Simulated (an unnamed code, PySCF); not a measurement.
Wanted: the gas-phase enthalpy of formation of C=COC(F)(F)F at 298 K. Reaction (SMILES): C=COC(F)(F)F + 4 C (CH4) + O (H2O) → C=C (C2H4) [ethene] + 3 CF (CH3F) + 2 CO (CH4O); bond separation energy.

Each molecule is optimised on its own at B3LYP-D3(BJ)/def2-TZVP (unnamed code), one conformer each, not searched for the lowest. Correlated levels leave the core frozen unless marked. UHF or UKS for open shells. No spin-orbit coupling. Non-relativistic. CBS(X,Y): correlation extrapolated as X^-3; Hartree-Fock from the larger set. Thermal terms are rigid-rotor harmonic-oscillator values from B3LYP-D3(BJ) frequencies (unnamed code or PySCF) at 298.15 K and 1 atm. 1 Eh = 627.5095 kcal/mol. PBE is always shown; the other two functionals were drawn at random. The atomisation route leaves out scalar relativity and anharmonic zero-point terms, the atoms' spin-orbit terms, and in the frozen-core level the core correlation. Atomic data: G2/97 table in ASE.

Tabulated enthalpies of formation of the partners: C (CH4) -17.8 kcal/mol, ATcT 1.112; C=C (C2H4) 12.6 kcal/mol, ATcT 1.112; CF (CH3F) -56.5 kcal/mol, ATcT 1.112; CO (CH4O) -48.0 kcal/mol, ATcT 1.112; O (H2O) -57.8 kcal/mol, ATcT 1.112.

```json
[
 {"level": "PBE/def2-TZVPD (unnamed code)", "computed ΔH of the reaction (kcal/mol)": "61.5", "ΔHf by atomisation and measured atoms (kcal/mol)": "-226.9"},
 {"level": "r2SCAN-D4/def2-TZVPD (unnamed code + dftd4)", "computed ΔH of the reaction (kcal/mol)": "69.4", "ΔHf by atomisation and measured atoms (kcal/mol)": "-195.4"},
 {"level": "wB97M-V/def2-TZVPD (unnamed code)", "computed ΔH of the reaction (kcal/mol)": "64.3", "ΔHf by atomisation and measured atoms (kcal/mol)": "-191.2"},
 {"level": "CCSD(T)/CBS(cc-pVTZ,cc-pVQZ) (unnamed code)", "computed ΔH of the reaction (kcal/mol)": "64.1", "ΔHf by atomisation and measured atoms (kcal/mol)": "-187.1"}
]
```

### Question
Derive ΔHf from the reaction at each level, and compare how far the levels part by the two routes.

### Answer

The partners sum to -123.9 kcal/mol (products minus other reactants), so ΔHf = (-123.9 - ΔH):
- PBE/def2-TZVPD: -185.4
- r2SCAN-D4/def2-TZVPD: -193.3
- wB97M-V/def2-TZVPD: -188.2
- CCSD(T)/CBS(cc-pVTZ,cc-pVQZ): -188.0
All levels span 7.9 kcal/mol by the reaction and 39.8 by atomisation; without PBE they span 5.3 and 8.3. The target has no sound value in the tables used.
